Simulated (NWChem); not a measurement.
# A NWChem job on CH2 (SMILES [CH2])

Wanted: the excited states of CH2.

The calculation is run with NWChem 7.3.0.

### Step 1. Starting point

The species is CH2 (3 atoms), typed as a triplet with charge 0. As SMILES, `[CH2]`. Geometry: relaxed at GFN2-xTB.

Bond lengths: C1–H2 1.062 Å, C1–H3 1.062 Å. Angles: H2–C1–H3 135.1°.

### Step 2. The run

Input file m1.nw:

```
start m1
title "CH2"
memory stack 880 mb heap 220 mb global 1100 mb
geometry units angstroms
  zmatrix
    C
    H 1 1.061836
    H 1 1.061778 2 135.08464
  end
end
basis spherical bse
  * library MINI
end
dft
  xc b3lyp
  mult 3
  disp vdw 4
  grid medium
  convergence energy 1e-05
  iterations 60
  mulliken
  print low
end
tddft
  cis
  nroots 500
end
task tddft energy
```

Launch:

```bash
$ nwchem m1.nw > m1.out
```

Output:

```text
Northwest Computational Chemistry Package (NWChem) 7.3.0
             --------------------------------------------------------

           Job information
           ---------------

    nwchem branch   = 7.3.0
    use scalapack   = T
    input           = m1.nw
    prefix          = m1.
    data base       = ./m1.db
    status          = startup
    nproc           =        1

           Memory information
           ------------------

    heap     =     28835834 doubles =      220.0 Mbytes
    stack    =    115343359 doubles =      880.0 Mbytes
    global   =    144179200 doubles =     1100.0 Mbytes (distinct from heap & stack)
    total    =    288358393 doubles =     2200.0 Mbytes
    verify   = yes
    hardfail = no

           Directory information
           ---------------------

  0 permanent = .
  0 scratch   = .

                                NWChem Input Module
                                -------------------

                                        CH2
                                        ---

 Scaling coordinates for geometry "geometry" by  1.889725989
 (inverse scale =  0.529177249)

 C2V symmetry detected

                             Geometry "geometry" -> ""
                             -------------------------

 Output coordinates in angstroms (scale by  1.889725989 to convert to a.u.)

[... 14 lines left out ...]
            Nuclear Dipole moment (a.u.)
[... 107 lines left out ...]
   convergence    iter        energy       DeltaE   RMS-Dens  Diis-err    time
[... 7 lines left out ...]
         Total DFT energy =      -38.813630424895
      One electron energy =      -63.151280683390
           Coulomb energy =       24.024881519583
    Exchange-Corr. energy =       -5.936520794325
 Nuclear repulsion energy =        6.250126565618
[... 85 lines left out ...]
              Hartree-Fock (Exact) Exchange   0.20
                 Slater Exchange Functional   0.80 local
             Becke 1988 Exchange Functional   0.72 non-local
       Lee-Yang-Parr Correlation Functional   0.81
           VWN I RPA Correlation Functional   0.19 local

             TDDFT Information
             -----------------
          Calculation type : Tamm-Dancoff TDDFT
         Wavefunction type : Unrestricted
          No. of electrons :       8
           Alpha electrons :       5
            Beta electrons :       3
              No. of roots :     500
          Max subspacesize :  104000
            Max iterations :     100
               Target root :       1
           Target symmetry : none
      Symmetry restriction : off
                 Algorithm : Optimal
        Davidson threshold :  0.10D-03

            Memory Information
            ------------------
          Available GA space size is         144179102 doubles
          Available MA space size is         110623804 doubles
          Length of a trial vector is           10      12
          Algorithm : Incore multiple tensor contraction
 ------------------------------------------------------------------------
 tddft_memory: MA space too small            14426196
 ------------------------------------------------------------------------
 ------------------------------------------------------------------------
  current input line :
    28: task tddft energy
 ------------------------------------------------------------------------
 ------------------------------------------------------------------------
 ------------------------------------------------------------------------

0:tddft_memory: MA space too small:Received an Error in Communication
  Errorcode: 14426196
```

It took 0.6 s on 1 thread of AMD EPYC 9B45 (Zen 5), shared host; peak memory 0.11 GiB.

### Step 3. Diagnosis

The run ended with an error.

The cause is that more states are asked for than the space holds. To mend it: number of roots 2 in place of 500.
